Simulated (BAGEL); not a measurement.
# HF/STO-3G (density fitting with qzvpp-jkfit) run of C3H4OS (SMILES S=C1CCO1)

What is the energy change on altering one bond length of C3H4OS at HF/STO-3G (density fitting with qzvpp-jkfit)? 

Program for the calculation: BAGEL 1.2.2.

## 1. The system as given

C3H4OS: 9 atoms, total charge 0, spin state singlet. As SMILES, `S=C1CCO1`. The shape is that of a GFN2-xTB optimisation.

Bond lengths: S1–C2 1.604 Å, C2–C3 1.506 Å, C3–C4 1.534 Å, C2–O5 1.352 Å, C4–O5 1.438 Å, C3–H6 1.088 Å, C3–H7 1.087 Å, C4–H8 1.090 Å, C4–H9 1.090 Å. Some angles: S1–C2–C3 136.1°, S1–C2–O5 129.2°, C3–C2–O5 94.7°, C2–C3–C4 82.9°, C3–C4–O5 90.1°, C2–O5–C4 92.3°, C2–C3–H6 114.8°, C2–C3–H7 114.9°, C4–C3–H6 116.2°, C4–C3–H7 116.3°.

## 2. A single-point energy at HF/STO-3G (density fitting with qzvpp-jkfit)

The input, hf.json:

```json
{ "bagel": [

{
  "title": "molecule",
  "basis": "sto-3g",
  "df_basis": "qzvpp-jkfit",
  "angstrom": true,
  "geometry": [
    { "atom": "S", "xyz": [   -0.424670,    0.927340,   -2.506900 ] },
    { "atom": "C", "xyz": [   -0.334820,    0.383820,   -1.000000 ] },
    { "atom": "C", "xyz": [    0.764470,   -0.046730,   -0.064340 ] },
    { "atom": "C", "xyz": [   -0.406350,   -0.280920,    0.898850 ] },
    { "atom": "O", "xyz": [   -1.329030,    0.158940,   -0.112530 ] },
    { "atom": "H", "xyz": [    1.311670,   -0.932100,   -0.379700 ] },
    { "atom": "H", "xyz": [    1.465410,    0.737430,    0.210890 ] },
    { "atom": "H", "xyz": [   -0.599280,   -1.316420,    1.180630 ] },
    { "atom": "H", "xyz": [   -0.447390,    0.368650,    1.773090 ] }
  ]
},
{ "title": "hf" },
{ "title": "print", "file": "orbitals.molden", "orbitals": true }

]}
```

Command:

```console
BAGEL_NUM_THREADS=1 BAGEL hf.json > hf.out
```

Log:

```text
* using 1 threads per process

  ===============================================================
  ===============================================================

  *** Geometry ***

  { "atom" : "S", "xyz" : [     -0.802510,      1.752419,     -4.737354 ] },
  { "atom" : "C", "xyz" : [     -0.632718,      0.725315,     -1.889726 ] },
  { "atom" : "C", "xyz" : [      1.444639,     -0.088307,     -0.121585 ] },
  { "atom" : "C", "xyz" : [     -0.767890,     -0.530862,      1.698580 ] },
  { "atom" : "O", "xyz" : [     -2.511503,      0.300353,     -0.212651 ] },
  { "atom" : "H", "xyz" : [      2.478697,     -1.761414,     -0.717529 ] },
  { "atom" : "H", "xyz" : [      2.769224,      1.393541,      0.398524 ] },
  { "atom" : "H", "xyz" : [     -1.132475,     -2.487673,      2.231067 ] },
  { "atom" : "H", "xyz" : [     -0.845445,      0.696648,      3.350654 ] },

  Number of auxiliary basis functions:      502

  Since a DF basis is specified, we compute 2- and 3-index integrals:
    o Being stored without compression. Storage requirement is 0.004 GB

  Number of basis functions:       33
  Number of electrons      :       46

    * METHOD: MOLECULE                             0.17

  *** RHF ***

  === Nuclear Repulsion ===
   211.6243145523

      * DIIS with orbital gradients will be used.

  === RHF iteration (sto-3g) ===
      0       -581.35036556          0.02044976           0.02
      1       -581.45546140          0.01382885           0.02
      2       -581.51536130          0.00162371           0.03
      3       -581.51688470          0.00065859           0.03
      4       -581.51714232          0.00017993           0.02
      5       -581.51718497          0.00006969           0.02
      6       -581.51719050          0.00001513           0.02
      7       -581.51719075          0.00000517           0.03
      8       -581.51719077          0.00000138           0.02
      9       -581.51719078          0.00000049           0.02
     10       -581.51719078          0.00000021           0.03
     11       -581.51719078          0.00000006           0.03
     12       -581.51719078          0.00000003           0.02
     13       -581.51719078          0.00000001           0.02
     14       -581.51719078          0.00000000           0.03
    * SCF iteration converged.

    * Permanent dipole moment:
           (   -0.611318,     0.370532,    -0.890033) a.u.

    * METHOD: HF                                   0.44

    * METHOD: PRINT                                0.00

  ===============================================================
```

It took 0.79 s on 1 thread of Arm Neoverse V2, shared host.

## 3. The distorted shape at the same level

The input, calc.json:

```json
{ "bagel" : [

{
  "title" : "molecule",
  "basis" : "sto-3g",
  "df_basis" : "qzvpp-jkfit",
  "angstrom" : true,
  "geometry" : [
    { "atom" : "S", "xyz" : [      -0.634924,       0.692123,      -2.589458 ] },
    { "atom" : "C", "xyz" : [      -0.545074,       0.148603,      -1.082558 ] },
    { "atom" : "C", "xyz" : [       0.554216,      -0.281947,      -0.146898 ] },
    { "atom" : "C", "xyz" : [      -0.616604,      -0.516137,       0.816292 ] },
    { "atom" : "O", "xyz" : [      -1.539284,      -0.076277,      -0.195088 ] },
    { "atom" : "H", "xyz" : [       1.101416,      -1.167317,      -0.462258 ] },
    { "atom" : "H", "xyz" : [       1.465410,       0.737430,       0.210890 ] },
    { "atom" : "H", "xyz" : [      -0.809534,      -1.551637,       1.098072 ] },
    { "atom" : "H", "xyz" : [      -0.657644,       0.133433,       1.690532 ] }
  ]
},

{
  "title" : "hf"
},

{
  "title" : "print",
  "file" : "orbitals.molden",
  "orbitals" : true
}

]}
```

Command:

```console
BAGEL_NUM_THREADS=1 BAGEL calc.json > calc.out
```

Log:

```text
* using 1 threads per process

  ===============================================================
  ===============================================================

  *** Geometry ***

  { "atom" : "S", "xyz" : [     -1.199832,      1.307923,     -4.893366 ] },
  { "atom" : "C", "xyz" : [     -1.030041,      0.280819,     -2.045738 ] },
  { "atom" : "C", "xyz" : [      1.047316,     -0.532803,     -0.277597 ] },
  { "atom" : "C", "xyz" : [     -1.165213,     -0.975358,      1.542568 ] },
  { "atom" : "O", "xyz" : [     -2.908825,     -0.144143,     -0.368663 ] },
  { "atom" : "H", "xyz" : [      2.081375,     -2.205909,     -0.873541 ] },
  { "atom" : "H", "xyz" : [      2.769224,      1.393541,      0.398524 ] },
  { "atom" : "H", "xyz" : [     -1.529798,     -2.932169,      2.075055 ] },
  { "atom" : "H", "xyz" : [     -1.242767,      0.252152,      3.194642 ] },

  Number of auxiliary basis functions:      502

  Since a DF basis is specified, we compute 2- and 3-index integrals:
    o Being stored without compression. Storage requirement is 0.004 GB

  Number of basis functions:       33
  Number of electrons      :       46

    * METHOD: MOLECULE                             0.17

  *** RHF ***

  === Nuclear Repulsion ===
   210.3180019386

      * DIIS with orbital gradients will be used.

  === RHF iteration (sto-3g) ===
      0       -581.28813960          0.02096167           0.02
      1       -581.39425721          0.01434524           0.02
      2       -581.45880147          0.00170056           0.02
      3       -581.46045101          0.00067855           0.02
      4       -581.46071784          0.00017845           0.02
      5       -581.46075903          0.00007236           0.02
      6       -581.46076495          0.00001666           0.02
      7       -581.46076526          0.00000557           0.02
      8       -581.46076530          0.00000170           0.02
      9       -581.46076530          0.00000068           0.02
     10       -581.46076530          0.00000034           0.02
     11       -581.46076530          0.00000016           0.02
     12       -581.46076530          0.00000009           0.02
     13       -581.46076530          0.00000004           0.02
     14       -581.46076530          0.00000001           0.02
     15       -581.46076530          0.00000000           0.02
    * SCF iteration converged.

    * Permanent dipole moment:
           (   -0.602553,     0.375253,    -0.879657) a.u.

    * METHOD: HF                                   0.43

    * METHOD: PRINT                                0.00

  ===============================================================
```

Run time: 0.76 s. Hardware: 1 thread of Arm Neoverse V2, shared host.

## 4. What came out

Level: HF/STO-3G (density fitting with qzvpp-jkfit).

| quantity | value |
| --- | --- |
| first shape: total energy | -581.51719 Eh |
| first shape: dipole moment | 2.90 D |
| first shape: HOMO energy | -6.20 eV |
| first shape: LUMO energy | 6.43 eV |
| first shape: HOMO–LUMO gap | 12.63 eV |
| distorted shape: total energy | -581.46077 Eh |
| distorted shape: dipole moment | 2.87 D |
| distorted shape: HOMO energy | -6.21 eV |
| distorted shape: LUMO energy | 6.19 eV |
| distorted shape: HOMO–LUMO gap | 12.39 eV |
| energy change with the C3–H7 bond stretched from 1.087 to 1.413 Å | 1.535 eV |

In words: With the C3–H7 bond stretched from 1.087 to 1.413 Å the energy rises by 1.54 eV (148 kJ/mol). The first shape isn't relaxed at this level, so the change isn't measured from a minimum. The minimal basis adds a large error of its own.
